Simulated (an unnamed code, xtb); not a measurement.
## C2F2N+: which of two structures lies lower

We compare I, `[C+]#[N+][C-](F)F`, a singlet, with II, a singlet given by its coordinates. Both are isolated ions in the gas phase, relaxed with B3LYP-D3(BJ)/def2-SVP.

I (Å):

```xyz
5

C    -3.1537    2.5184   -2.4735
C    -1.1967    1.2692   -1.5077
F    -0.0766    1.8069   -1.3775
F    -1.2980    0.0811   -1.1350
N    -2.2099    1.9160   -2.0077
```

II (Å):

```csv
atom,x (Å),y (Å),z (Å)
C,0.5015,0.0854,0.7428
C,0.9223,-0.0089,-0.5458
F,1.5089,0.2658,-1.6046
F,0.3655,0.5219,1.8968
N,0.1015,-0.9251,-0.0303
```

Close contacts (Å): C1–C2 1.36, C1–F4 1.24, C1–N5 1.33, C2–F3 1.24, C2–N5 1.33.

Runs give these differences E(II) − E(I): GFN2-xTB +0.077 eV; HF/STO-3G +0.890 eV (at GFN2-xTB geometries); r2SCAN-D4/def2-SVP +0.301 eV (at GFN2-xTB geometries).

Question: Estimate E(II) − E(I) at the level CCSD(T)/def2-TZVPP.

Answer: Calculated at CCSD(T)/def2-TZVPP: E(II) − E(I) = +0.365 eV, so structure I lies lower.

The same difference at several levels:

```csv
level,geometry,E(II) − E(I) (eV),departure from the last row (eV),"job, with rough time for the two"
GFN2-xTB,GFN2-xTB,+0.077,−0.288,optimisation
HF/STO-3G,GFN2-xTB,+0.890,+0.525,"single point, 1.4 s"
r2SCAN-D4/def2-SVP,GFN2-xTB,+0.301,−0.064,"single point, 8.2 s"
B3LYP-D3(BJ)/def2-SVP,B3LYP-D3(BJ)/def2-SVP,+0.405,+0.039,"optimisation, 41 s"
HF/def2-TZVPP,B3LYP-D3(BJ)/def2-SVP,+0.678,+0.313,part of the CCSD(T) run
MP2/def2-TZVPP,B3LYP-D3(BJ)/def2-SVP,+0.161,−0.204,part of the CCSD(T) run
CCSD(T)/def2-TZVPP,B3LYP-D3(BJ)/def2-SVP,+0.365,,"single point, 2 min"
```

None of the levels shown reverses the order. The largest departure from CCSD(T)/def2-TZVPP is that of HF/STO-3G, 0.525 eV.

With harmonic frequencies from B3LYP-D3(BJ)/def2-SVP (ideal gas, rigid rotor, one conformer each, 400 K, 1 atm): the zero-point term adds +0.026 eV; ΔH is +0.373 and ΔG +0.424 eV.

The correlated steps freeze 5 core orbitals. Codes used: unnamed code, xtb 6.7.1; the last row on 1 thread of AMD EPYC (Zen 3) on a shared host.

Wall-clock times with 5 atoms in the input: unnamed code (10 runs), 0.7 to 77 s each. They ran on one thread of AMD EPYC (Zen 3). The machines were shared with other jobs. The unnamed code was a development build.
